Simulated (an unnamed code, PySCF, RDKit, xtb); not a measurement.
**Which structure has the formula C4H9O+?**

Given the formula C4H9O+ (charge +1) and nothing else, which arrangement of the atoms is the most stable in the gas at 298.15 K, and what are its properties?

The funnel: GFN2-xTB relaxations, single points with a density functional, relaxations at PBE0-D3(BJ)/def2-SVP, harmonic vibrations, and a last energy at a higher level. All values are calculated.

7 further runs of the same task are left out: 7 set aside as unsound or not needed.

### 1 Possible bonding patterns

All bonding patterns within simple valence rules are listed by program: one Lewis structure each, at most two rings and one unusual centre or charged pair. O–O, O–halogen and N–halogen bonds and N–N–N chains are not drawn. That gives 54 candidates.

c042 CC/C=C\[OH2+]; c054 CC1(C)C[OH+]1; c117 C[O+]1CCC1; c135 CC/C=C/[OH2+]; c161 [CH2+]C[C@H](C)O; c171 C/C=C/[OH+]C; c191 C=C([OH2+])CC; c202 C[CH+]OCC; c210 C=C[OH+]CC; c213 CC[C+](C)O; c215 C/C=C\[OH+]C; c242 C[CH+]COC; c250 CC(C)[CH+]O; c266 CCC[CH+]O; c277 C[C@@H]1CC[OH+]1; c281 [CH2+]COCC; c298 CC(C)=C[OH2+]; c326 C/C=C(/C)[OH2+]; c345 C[C@@H]1[OH+][C@@H]1C; c351 C=C(C)[OH+]C; c372 C/C=C/C[OH2+]; c375 C[C+](C)CO; c423 C[C@H]1C[C@@H]1[OH2+]; c428 [CH2+]C(C)(C)O; c447 CC[CH+]CO; c493 C[C@@H]1C[C@@H]1[OH2+]; c508 [OH2+]CC1CC1; c560 C1CC[OH+]C1; c600 C/C=C\C[OH2+]; c610 C=C(C)C[OH2+]; c621 [CH2+][C@H](O)CC; c627 [OH2+]C1CCC1; c629 C[CH+]CCO; c639 [CH2+][C@H](C)CO; c640 C[C@@H]1C[O+]1C; c688 CC1([OH2+])CC1; c720 CC1C[OH+]C1; c736 CC[O+]1CC1; c738 [CH2+]OC(C)C; c765 C=C[C@H](C)[OH2+]; and 14 more.

Candidates are built by distance geometry, with a force field where one applies, in up to four conformers (letters a to d).

### 2 Search with GFN2-xTB

All 87 starts are relaxed the same way. One of them, c202b (enumerated, embedded by distance geometry and MMFF94), in full:

start.xyz

```xyz
14
c202b
C     -2.609159    -0.013975    -1.894263
C     -1.208929     0.358022    -1.761193
C      1.040035    -0.124933    -1.190790
C      1.333710     0.600593     0.086121
O     -0.330341    -0.557085    -1.212531
H     -2.754602    -1.119555    -1.850813
H     -3.028468     0.363110    -2.867579
H     -3.241485     0.374862    -1.070369
H     -0.838039     1.408222    -1.767973
H      1.230029     0.461559    -2.063396
H      1.636810    -1.025273    -1.254715
H      2.389435     0.893046     0.098785
H      1.119623     0.001543     0.962524
H      0.753508     1.557413     0.175739
```

Started as:

```
$ xtb start.xyz --gfn 2 --opt --chrg 1
```

Output, shortened:

```text
* xtb version 6.7.1
[...]
          :  # basis functions                  29          :
[...]
          :  # electrons                        30          :
[...]
          :  Hamiltonian                  GFN2-xTB          :
[...]
          :  net charge                          1          :
          :  unpaired electrons                  0          :
[...]
   *** convergence criteria satisfied after 11 iterations ***
[...]
   *** GEOMETRY OPTIMIZATION CONVERGED AFTER 26 ITERATIONS ***
[...]
   *** convergence criteria satisfied after 3 iterations ***
[...]
         ::                     SUMMARY                     ::
         :::::::::::::::::::::::::::::::::::::::::::::::::::::
         :: total energy             -16.750548880856 Eh    ::
         :: gradient norm              0.000651855709 Eh/a0 ::
         :: HOMO-LUMO gap              2.983022989141 eV    ::
         ::.................................................::
         :: SCC energy               -16.971362954818 Eh    ::
         :: -> isotropic ES            0.100135900368 Eh    ::
         :: -> anisotropic ES         -0.009178034306 Eh    ::
         :: -> anisotropic XC          0.010494542931 Eh    ::
         :: -> dispersion             -0.005135135395 Eh    ::
         :: repulsion energy           0.220814073962 Eh    ::
         :: add. restraining           0.000000000000 Eh    ::
         :: total charge               1.000000000000 e     ::
         :::::::::::::::::::::::::::::::::::::::::::::::::::::
[...]
        15        2.0000           -0.6188697             -16.8403 (HOMO)
        16                         -0.5092457             -13.8573 (LUMO)
[...]
          | TOTAL ENERGY              -16.750548880856 Eh   |
          | GRADIENT NORM               0.000651855709 Eh/α |
          | HOMO-LUMO GAP               2.983022989141 eV   |
           -------------------------------------------------
[...]
```

### 3 The minima found

87 of the 87 relaxations converged; 10 ended on a minimum already found. 77 distinct structures remain, the lowest 22 here:

| label | start | SMILES after | spin | energy (kcal/mol) | note |
| --- | --- | --- | --- | --- | --- |
| c772a | drawn | CO[C+](C)C | singlet | 0.0 |  |
| c843a | drawn | CC[C+](C)O | singlet | 3.2 | bonds changed |
| c213a | drawn | CC[C+](C)O | singlet | 4.0 |  |
| c560a | drawn | C1CC[OH+]C1 | singlet | 6.6 |  |
| c281a | drawn | C[CH+]OCC | singlet | 11.7 | bonds changed |
| c202a | drawn | C[CH+]OCC | singlet | 13.8 |  |
| c834b | drawn | CC[CH+]OC | singlet | 14.3 |  |
| c834a | drawn | CC[CH+]OC | singlet | 15.2 |  |
| c277b | drawn | C[C@@H]1CC[OH+]1 | singlet | 18.9 |  |
| c250a | drawn | CC(C)[CH+]O | singlet | 19.4 |  |
| c250b | drawn | CC(C)[CH+]O | singlet | 19.8 |  |
| c428a | drawn | CC1(C)C[OH+]1 | singlet | 19.9 | bonds changed |
| c621a | drawn | CCC[CH+]O | singlet | 19.9 | bonds changed |
| c277a | drawn | C[C@@H]1CC[OH+]1 | singlet | 20.0 |  |
| c843b | drawn | CC(C)[CH+]O | singlet | 20.0 | bonds changed |
| c375b | drawn | C[C+](C)CO | singlet | 20.1 |  |
| c266b | drawn | CCC[CH+]O | singlet | 20.1 |  |
| c988a | drawn | C[C@H]1[OH+][C@@H]1C | singlet | 20.2 |  |
| c621b | drawn | CCC[CH+]O | singlet | 20.5 | bonds changed |
| c117b | drawn | C[O+]1CCC1 | singlet | 20.9 |  |
| c266a | drawn | CCC[CH+]O | singlet | 21.3 |  |
| c640a | drawn | C[C@@H]1C[O+]1C | singlet | 22.5 |  |

### 4 Single points on the low minima

A choice of the minima (the low ones first, few conformers of a pattern, up to a cap) and the lowest that fell apart get a single point at r2SCAN-D4/def2-SVP on the tight-binding geometry, and one at HF/STO-3G for comparison. The lowest singlets are also tried as triplets at the same geometry (label ending in t). Within 25 kcal/mol but not screened, among others: c843b, c988a, c621b, c117b, c266a, c640a, c345a, c640b, c720a, c627b and 1 more. The first, c772a:

input.yaml

```yaml
crystal:
  periodic: [false, false, false]
  atoms:
    - {symbol: C, position_ang: [-2.110722, 0.912676, -1.656440]}
    - {symbol: C, position_ang: [-0.066247, 0.119603, -0.761204]}
    - {symbol: C, position_ang: [0.543570, -0.028941, -2.087046]}
    - {symbol: C, position_ang: [0.690237, -0.215585, 0.449179]}
    - {symbol: O, position_ang: [-1.247742, 0.538538, -0.589265]}
    - {symbol: H, position_ang: [-3.057830, 1.192409, -1.196757]}
    - {symbol: H, position_ang: [-1.701537, 1.765347, -2.203908]}
    - {symbol: H, position_ang: [-2.265217, 0.080748, -2.347595]}
    - {symbol: H, position_ang: [-0.049804, -0.709451, -2.705455]}
    - {symbol: H, position_ang: [0.534890, 0.927910, -2.618396]}
    - {symbol: H, position_ang: [1.563108, -0.397687, -2.029603]}
    - {symbol: H, position_ang: [1.590576, 0.401390, 0.503260]}
    - {symbol: H, position_ang: [1.044111, -1.247253, 0.397435]}
    - {symbol: H, position_ang: [0.094554, -0.072225, 1.347908]}
basis:
  gaussian: {orbitals: def2-SVP}
total_charge: 1
hamiltonian: {xc: {name: r2SCAN}, dispersion: d4}
scf: {lower_state_search: "off"}
```

Started as:

```
$ dft run input.yaml --threads 2 --pin off --max-ram 4350MiB --events-out events.jsonl --progress --plain --runs-dir runs
```

Output, shortened:

```text
Warning: RAYON_NUM_THREADS=2 ignored (pool sized by the plan → 2); use --threads N
Functional definition: r2SCAN
  name "r2SCAN"
[...]
1297 factors; their error is unknown
[...]
mean field -6325.98175605 eV, -232.4755416306 hartree, gradient 9.2e-6 eV, S^2 0.000000; 0 other end points of the search recorded, 0 dependent functions left out
reference -6325.98176563 eV, -232.4755419824 hartree; 20, 20 occupied and 95, 95 virtual orbitals, 1297 factors
Total energy: -6326.03538139 eV, -232.4775123251 hartree
Checks for a lower state left out: stability, starts, cluster_reference, orbital_swaps, neighbouring_geometries, increment
```

Wall time 4.2 s (2 threads of AMD EPYC (Zen 3), shared host).

Relative energies in kcal/mol, each column from its lowest structure that stays in one piece:

| label | SMILES | spin | GFN2-xTB | HF/STO-3G | r2SCAN-D4/def2-SVP |
| --- | --- | --- | --- | --- | --- |
| c843a | CC[C+](C)O | singlet | 3.2 | 25.5 | 0.0 |
| c213a | CC[C+](C)O | singlet | 4.0 | 25.5 | 1.1 |
| c772a | CO[C+](C)C | singlet | 0.0 | 20.4 | 5.3 |
| c281a | C[CH+]OCC | singlet | 11.7 | 28.1 | 14.5 |
| c250b | CC(C)[CH+]O | singlet | 19.8 | 40.8 | 15.3 |
| c250a | CC(C)[CH+]O | singlet | 19.4 | 39.9 | 16.2 |
| c560a | C1CC[OH+]C1 | singlet | 6.6 | 0.0 | 16.8 |
| c202a | C[CH+]OCC | singlet | 13.8 | 30.6 | 17.3 |
| c266b | CCC[CH+]O | singlet | 20.1 | 41.9 | 17.4 |
| c621a | CCC[CH+]O | singlet | 19.9 | 42.2 | 17.8 |
| c834b | CC[CH+]OC | singlet | 14.3 | 32.6 | 18.2 |
| c834a | CC[CH+]OC | singlet | 15.2 | 32.9 | 20.0 |
| c375b | C[C+](C)CO | singlet | 20.1 | 61.0 | 22.0 |
| c277a | C[C@@H]1CC[OH+]1 | singlet | 20.0 | 16.0 | 28.0 |
| c277b | C[C@@H]1CC[OH+]1 | singlet | 18.9 | 16.6 | 28.7 |
| c428a | CC1(C)C[OH+]1 | singlet | 19.9 | 38.9 | 30.3 |
| c843at | CC[C+](C)O | triplet | – | – | 121.1 |
| c772at | CO[C+](C)C | triplet | – | – | 125.2 |

Measured from c843a, GFN2-xTB misplaces c428a by 14 kcal/mol against r2SCAN-D4/def2-SVP, so minima dropped on its energies alone could hide the lowest isomer.

### 5 Relaxing the best candidates

6 candidates are relaxed at PBE0-D3(BJ)/def2-SVP (chosen among the lowest in one piece). The first, c843a:

input.yaml

```yaml
crystal:
  periodic: [false, false, false]
  atoms:
    - {symbol: C, position_ang: [-1.459250, -0.239906, 0.147206]}
    - {symbol: C, position_ang: [-0.331055, 0.666689, -0.323988]}
    - {symbol: C, position_ang: [0.784336, -0.021929, -0.977984]}
    - {symbol: C, position_ang: [1.857150, 0.732684, -1.632248]}
    - {symbol: O, position_ang: [0.768646, -1.292706, -0.966388]}
    - {symbol: H, position_ang: [-2.240179, 0.355163, 0.608713]}
    - {symbol: H, position_ang: [-1.891477, -0.784908, -0.687199]}
    - {symbol: H, position_ang: [-1.102031, -0.961373, 0.876456]}
    - {symbol: H, position_ang: [-0.699923, 1.455578, -0.990521]}
    - {symbol: H, position_ang: [0.091516, 1.213754, 0.531369]}
    - {symbol: H, position_ang: [1.655551, 0.759891, -2.709733]}
    - {symbol: H, position_ang: [2.830016, 0.252058, -1.516120]}
    - {symbol: H, position_ang: [1.908101, 1.764142, -1.293142]}
    - {symbol: H, position_ang: [1.517215, -1.757445, -1.390070]}
basis:
  gaussian:
    orbitals: def2-SVP
relax:
  f_tol: 0.003
total_charge: 1
scf:
  lower_state_search: "off"
hamiltonian:
  xc: {name: PBE0}
  dispersion: d3bj
```

Started as:

```
$ dft run input.yaml --threads 2 --pin off --max-ram 4350MiB --events-out events.jsonl --progress --plain --runs-dir runs
```

Output, shortened:

```text
Warning: RAYON_NUM_THREADS=2 ignored (pool sized by the plan → 2); use --threads N
[...]
Functional definition: PBE0
  name "PBE0"
[...]
1304 factors; integrals over basis functions are off by at most 3.0e-4 eV
[...]
mean field -6322.64094370 eV, -232.3527690409 hartree, gradient 7.1e-6 eV, S^2 0.000000; 0 other end points of the search recorded, 0 dependent functions left out
[...]
Atom 10 at     1.518404     0.859668    -2.698130 Å, force    -0.000076    -0.000115    -0.000792 eV/Å
Atom 11 at     2.819111     0.186668    -1.673942 Å, force     0.000566    -0.000027    -0.000384 eV/Å
Atom 12 at     1.985287     1.728079    -1.228952 Å, force     0.000072    -0.000205    -0.000377 eV/Å
Atom 13 at     1.621249    -1.700349    -1.293153 Å, force    -0.000163     0.001197    -0.000349 eV/Å
Dipole moment:     0.619470     0.094812    -0.337586 e Å
Checks for a lower state left out: stability, starts, cluster_reference, orbital_swaps, neighbouring_geometries, increment
```

It took 99 s on 2 threads of AMD EPYC (Zen 3), shared host.

Energy change by step (eV): 0.0000, -0.0446, -0.0512, -0.0521, -0.0523, -0.0517, -0.0530, -0.0534, -0.0535, -0.0537, -0.0538, -0.0539, -0.0539, -0.0539, -0.0539, -0.0539.

After the run. Bond lengths: C1–C2 1.515 Å, C2–C3 1.466 Å, C3–C4 1.470 Å, C3–O5 1.272 Å, C1–H6 1.097 Å, C1–H7 1.099 Å, C1–H8 1.098 Å, C2–H9 1.107 Å, C2–H10 1.113 Å, C4–H11 1.108 Å, C4–H12 1.100 Å, C4–H13 1.098 Å, O5–H14 0.976 Å. Some angles: C1–C2–C3 117.2°, C2–C3–C4 122.4°, C2–C3–O5 116.6°, C4–C3–O5 121.0°, C1–C2–H9 113.6°, C1–C2–H10 112.0°, C3–C2–H9 106.8°, C3–C2–H10 103.4°, C2–C1–H6 109.4°, C2–C1–H7 111.3°.

### 6 Ranking at PBE0-D3(BJ)/def2-SVP

| label | spin | r2SCAN-D4/def2-SVP (kcal/mol) | PBE0-D3(BJ)/def2-SVP, relaxed (kcal/mol) | time |
| --- | --- | --- | --- | --- |
| c843a | singlet | 0.0 | 0.0 | 99 s |
| c213a | singlet | 1.1 | 1.2 | 91 s |
| c772a | singlet | 5.3 | 6.3 | 63 s |
| c281a | singlet | 14.5 | 14.4 | 97 s |
| c250b | singlet | 15.3 | 14.8 | 86 s |
| c250a | singlet | 16.2 | 15.8 | 1.7 min |

c843a: Bond lengths: C1–C2 1.515 Å, C2–C3 1.466 Å, C3–C4 1.470 Å, C3–O5 1.272 Å, C1–H6 1.097 Å, C1–H7 1.099 Å, C1–H8 1.098 Å, C2–H9 1.107 Å, C2–H10 1.113 Å, C4–H11 1.108 Å, C4–H12 1.100 Å, C4–H13 1.098 Å, O5–H14 0.976 Å. Some angles: C1–C2–C3 117.2°, C2–C3–C4 122.4°, C2–C3–O5 116.6°, C4–C3–O5 121.0°, C1–C2–H9 113.6°, C1–C2–H10 112.0°, C3–C2–H9 106.8°, C3–C2–H10 103.4°, C2–C1–H6 109.4°, C2–C1–H7 111.3°.

c213a: Bond lengths: C1–C2 1.546 Å, C2–C3 1.472 Å, C3–C4 1.463 Å, C3–O5 1.272 Å, C1–H6 1.099 Å, C1–H7 1.098 Å, C1–H8 1.099 Å, C2–H9 1.101 Å, C2–H10 1.102 Å, C4–H11 1.097 Å, C4–H12 1.109 Å, C4–H13 1.099 Å, O5–H14 0.977 Å. Some angles: C1–C2–C3 109.9°, C2–C3–C4 122.9°, C2–C3–O5 121.2°, C4–C3–O5 116.0°, C1–C2–H9 109.4°, C1–C2–H10 110.4°, C3–C2–H9 108.6°, C3–C2–H10 110.2°, C2–C1–H6 111.8°, C2–C1–H7 108.0°.

c772a: Bond lengths: C2–C3 1.473 Å, C2–C4 1.466 Å, C1–O5 1.446 Å, C2–O5 1.265 Å, C1–H6 1.094 Å, C1–H7 1.098 Å, C1–H8 1.098 Å, C3–H9 1.105 Å, C3–H10 1.104 Å, C3–H11 1.095 Å, C4–H12 1.105 Å, C4–H13 1.104 Å, C4–H14 1.096 Å. Some angles: C3–C2–C4 122.3°, C3–C2–O5 121.8°, C4–C2–O5 115.9°, C1–O5–C2 124.0°, C2–C3–H9 109.8°, C2–C3–H10 110.1°, C2–C3–H11 111.7°, C2–C4–H12 108.7°, C2–C4–H13 108.8°, C2–C4–H14 112.1°.

c281a: Bond lengths: C1–C2 1.452 Å, C3–C4 1.500 Å, C2–O5 1.245 Å, C3–O5 1.480 Å, C1–H6 1.106 Å, C1–H7 1.096 Å, C2–H8 1.106 Å, C1–H9 1.106 Å, C3–H10 1.098 Å, C3–H11 1.101 Å, C4–H12 1.100 Å, C4–H13 1.099 Å, C4–H14 1.099 Å. Some angles: C1–C2–O5 121.2°, C4–C3–O5 108.9°, C2–O5–C3 122.9°, C1–C2–H8 120.7°, O5–C2–H8 118.1°, C2–C1–H6 108.3°, C2–C1–H7 112.7°, C2–C1–H9 108.3°, C3–C4–H12 107.9°, C3–C4–H13 111.4°.

### 7 Harmonic analysis of the finalists

The lowest few in one piece go on as finalists (c281a, c250b, c250a drop out). Harmonic vibrations at PBE0-D3(BJ)/def2-SVP test each finalist and give the zero-point energy and the thermal terms. The first, c843a:

input.yaml

```yaml
crystal:
  periodic: [false, false, false]
  atoms:
    - {symbol: C, position_ang: [-1.489450, -0.243342, 0.130252]}
    - {symbol: C, position_ang: [-0.344875, 0.638404, -0.326687]}
    - {symbol: C, position_ang: [0.801215, -0.023999, -0.955514]}
    - {symbol: C, position_ang: [1.858828, 0.722607, -1.652834]}
    - {symbol: O, position_ang: [0.831762, -1.293769, -0.887818]}
    - {symbol: H, position_ang: [-2.262218, 0.378004, 0.600321]}
    - {symbol: H, position_ang: [-1.948604, -0.773175, -0.716174]}
    - {symbol: H, position_ang: [-1.158188, -0.988394, 0.866263]}
    - {symbol: H, position_ang: [-0.657095, 1.453624, -1.007041]}
    - {symbol: H, position_ang: [0.113190, 1.197666, 0.519760]}
    - {symbol: H, position_ang: [1.518404, 0.859668, -2.698130]}
    - {symbol: H, position_ang: [2.819111, 0.186668, -1.673942]}
    - {symbol: H, position_ang: [1.985287, 1.728079, -1.228952]}
    - {symbol: H, position_ang: [1.621249, -1.700349, -1.293153]}
basis:
  gaussian:
    orbitals: def2-SVP
total_charge: 1
hamiltonian:
  xc: {name: PBE0}
  dispersion: d3bj
scf:
  lower_state_search: "off"
phonons: {}
```

Started as:

```
$ dft run input.yaml --threads 2 --pin off --max-ram 4350MiB --events-out events.jsonl --progress --plain --runs-dir runs
```

Output, shortened:

```text
Warning: RAYON_NUM_THREADS=2 ignored (pool sized by the plan → 2); use --threads N
[... 2 set-up lines as earlier in the session ...]
[...]
1304 factors; integrals over basis functions are off by at most 2.9e-4 eV
[...]
mean field -6322.69550307 eV, -232.3547740608 hartree, gradient 8.2e-6 eV, S^2 0.000000; 0 other end points of the search recorded, 0 dependent functions left out
[...]
Atom 13 at     1.621249    -1.700349    -1.293153 Å, force    -0.000155     0.001203    -0.000344 eV/Å
Dipole moment:     0.619470     0.094811    -0.337586 e Å
Vibrations: 76.43 129.25 216.57 252.51 415.16 450.25 579.45 674.88 797.62 824.02 956.05 987.20 1024.36 1084.08 1112.72 1132.85 1243.28 1300.28 1346.10 1354.53 1391.44 1408.80 1448.42 1463.74 1468.71 1517.72 1637.22 3005.27 3040.85 3074.47 3087.78 3141.88 3188.36 3199.08 3200.28 3718.05 [...]
Checks for a lower state left out: stability, starts, cluster_reference, orbital_swaps, neighbouring_geometries, increment
```

It took 8.1 min on 2 threads of AMD EPYC (Zen 3), shared host.

### 8 Zero-point energy and free-energy terms

At 298.15 K and 1 atm, ideal gas, rigid rotor and harmonic oscillator:

| label | SMILES | spin | point group | lowest mode (cm⁻¹) | zero-point (kcal/mol) | G − E (kcal/mol) |
| --- | --- | --- | --- | --- | --- | --- |
| c843a | CC[C+](C)O | singlet | C1 | 76 | 78.6 | 59.4 |
| c213a | CC[C+](C)O | singlet | C1 | 58 | 78.9 | 59.5 |
| c772a | CO[C+](C)C | singlet | Cs | 41 | 77.9 | 58.6 |

Chiral structures get −RT ln 2 for their mirror image.

### 9 Last filter: a higher level

Single points at CCSD(T)/def2-SVP + MP2/def2-TZVPP - MP2/def2-SVP on the refined geometries decide the order.

c843a, CCSD(T)/def2-SVP:

input.yaml, as its differences from that of step 7:

```diff
@@ -21,7 +21,4 @@
 total_charge: 1
-hamiltonian:
-  xc: {name: PBE0}
-  dispersion: d3bj
-scf:
-  lower_state_search: "off"
-phonons: {}
+correlation:
+  method: ccsd_t
+  frozen_orbitals: {C: 1, H: 0, O: 1}
```

Started as:

```
$ dft run input.yaml --threads 2 --pin off --max-ram 4350MiB --events-out events.jsonl --progress --plain --runs-dir runs
```

Output, shortened:

```text
Warning: RAYON_NUM_THREADS=2 ignored (pool sized by the plan → 2); use --threads N
Functional definition: HF
  name "HF"
[...]
1183 factors; integrals over basis functions are off by at most 1.3e-3 eV
[...]
mean field -6290.15597581 eV, -231.1589684901 hartree, gradient 1.2e-6 eV, S^2 0.000000; 0 other end points of the search recorded, 0 dependent functions left out
5 core orbitals not correlated: weight in the atoms' cores, before any rotation towards them, 1.000 or more for the frozen orbitals, at most 0.000 for the correlated occupied ones
reference -6290.15597581 eV, -231.1589684901 hartree; 15, 15 occupied and 95, 95 virtual orbitals, 1183 factors
second order -19.92680467 eV of doubles, -0.00000000 eV of singles
cycle   1  -20.83532832 eV  change   -9.1e-1 eV  update   1.0e-1
[...]
cycle  10  -21.49376940 eV  change    2.8e-6 eV  update   1.2e-5
perturbative correction -0.64259754 eV, -0.0236150240 hartree
Total energy: -6312.29234274 eV, -231.9724649704 hartree
```

Wall time 39 s (2 threads of AMD EPYC (Zen 3), shared host); peak memory 0.66 GiB.

### 10 c843a at MP2/def2-TZVPP

input.yaml, as its differences from that of step 9:

```diff
@@ -19,6 +19,9 @@
   gaussian:
-    orbitals: def2-SVP
+    orbitals: def2-TZVPP
 total_charge: 1
+magnetization:
+  spin_polarized: false
+  initial_magnetization: 0
 correlation:
-  method: ccsd_t
+  method: mp2
   frozen_orbitals: {C: 1, H: 0, O: 1}
```

Started as:

```
$ dft run input.yaml --threads 2 --pin off --max-ram 4350MiB --events-out events.jsonl --progress --plain --runs-dir runs
```

Output, shortened:

```text
Warning: RAYON_NUM_THREADS=2 ignored (pool sized by the plan → 2); use --threads N
[... 2 set-up lines as earlier in the session ...]
[...]
1652 factors; integrals over basis functions are off by at most 1.0e-3 eV
[...]
mean field -6297.37523652 eV, -231.4242714280 hartree, gradient 1.7e-6 eV, S^2 0.000000; 0 other end points of the search recorded, 0 dependent functions left out
5 core orbitals not correlated: weight in the atoms' cores, before any rotation towards them, 1.000 or more for the frozen orbitals, at most 0.000 for the correlated occupied ones
reference -6297.37523652 eV, -231.4242714280 hartree; 15, 15 occupied and 261, 261 virtual orbitals, 1652 factors
second order -24.46534683 eV of doubles, -0.00000000 eV of singles
Total energy: -6321.84058336 eV, -232.3233563410 hartree
```

Wall time 18 s (2 threads of AMD EPYC (Zen 3), shared host); peak memory 0.76 GiB.

(Continued in part 2 of 2.)
